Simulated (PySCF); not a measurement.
Structure problem from calculated spectra and properties.

Elements present: C, H and N. Monoisotopic mass: 79.0422 u.

| Property | Result |
| --- | --- |
| XPS | C1s 291.6 (×2), C1s 291.6, C1s 292.1, C1s 292.6, N1s 404.9 eV [ΔSCF SCAN, pcX-2 on the ionised atom, pcseg-1 elsewhere, spin-free X2C] |
| 1H NMR | chemical shifts (computed TMS as zero) by class: 2.04 (1 H), 2.01 (2 H), 1.40 (1 H), 1.39 (1 H) ppm [GIAO PBE0/pcSseg-1] |
| UV, first state | lowest singlet excitation: 7.35 eV (169 nm, f = 0.000) [TDDFT CAM-B3LYP/def2-SVPD] |
| UV, strongest line | among the 10 lowest singlet transitions: S8 at 8.48 eV (146 nm, f = 0.053) [TDDFT CAM-B3LYP/def2-SVPD] |
| 13C NMR | chemical shifts (computed TMS as zero) by class: 123.1 (1 C), 29.1 (1 C), 28.1 (1 C), 5.6 (2 C) ppm [GIAO PBE0/pcSseg-1] |
| Rotational structure | rotational constants A, B, C: 9.651, 2.840, 2.582 GHz [PBE0-D3(BJ)/def2-SVP] |

The electronic properties come from PySCF, for the isolated species, density fitting. Levels stand in brackets. Geometry: PBE0-D3(BJ)/def2-SVP; no solvent, vibrations or thermal averaging. NMR classes are plain means over equivalent atoms (diastereotopic ones count apart unless rotation or inversion swaps them), as if these changed places fast.

**Question.** Which formula fits the mass and the elements?

**Answer.** C5H5N (calculated 79.0422). No other formula that holds each of these elements comes within 0.0003 u with a fitting electron parity and a possible valence count.

**Question.** Propose a structure and show how it fits.

**Answer.** Numbering: `[N:1]#[C:2][C@H:3]1[C@H:4]2[CH2:5][C@@H:6]12`. Its formula, C5H5N, gives 4 degrees of unsaturation: 2 rings and 2 π bonds in the structure found. 5 carbons fall into 4 classes; from least to most shielded: nitrile carbon [C2] (123.1 ppm), sp3 carbon next to a nitrile [C3] (29.1 ppm), three-membered-ring carbon [C5] (28.1 ppm), sp3 carbon at a ring junction [C4/C6] (5.6 ppm, 2 C). Hydrogen classes from least to most shielded: 1 H on an sp3 carbon next to a nitrile, C3 (2.04 ppm), 2 H on 2 like atoms (sp3 carbon at a ring junction), C4/C6 (2.01 ppm), 1 H on a three-membered-ring carbon, C5 (1.40 ppm), 1 H on a three-membered-ring carbon, C5 (1.39 ppm). The core levels belong to: C1s 291.6 eV, sp3 carbon at a ring junction [C4/C6]; C1s 291.6 eV, three-membered-ring carbon [C5]; C1s 292.1 eV, nitrile carbon [C2]; C1s 292.6 eV, sp3 carbon next to a nitrile [C3]; N1s 404.9 eV, nitrile nitrogen [N1]. The optimised geometry has point group Cs and is an asymmetric top. Structure: `[C@@H]1([C@H]2C[C@@H]12)C#N`. Computed isomers that give other values at the same levels: `N#C[C@]12C[C@H]1C2` (lowest singlet excitation: 6.49 eV (191 nm, f = 0.001)); `C#CC#CCN` (lowest singlet excitation: 4.59 eV (270 nm, f = 0.000)); `[H]/N=C/C=C\C#C` (13C chemical shifts (computed TMS as zero) by class: 174.0 (1 C), 154.8 (1 C), 126.0 (1 C), 98.1 (1 C), 81.8 (1 C) ppm). The assignments are read from this structure; whether some other isomer fits the data as well wasn't checked.

Cost: 7 timed runs behind this (inputs of 11 atoms) needed 8.5 to 98 s of wall time each (median 34 s), on one thread (processor not recorded). Among them: PBE0/pcSseg-1 NMR shielding (2 runs), 8.5 to 13 s each; PBE0-D3(BJ)/def2-SVP geometry optimisation, 28 s; TDDFT CAM-B3LYP/def2-SVPD (3 runs), 34 to 98 s each. This isn't a like-for-like benchmark.
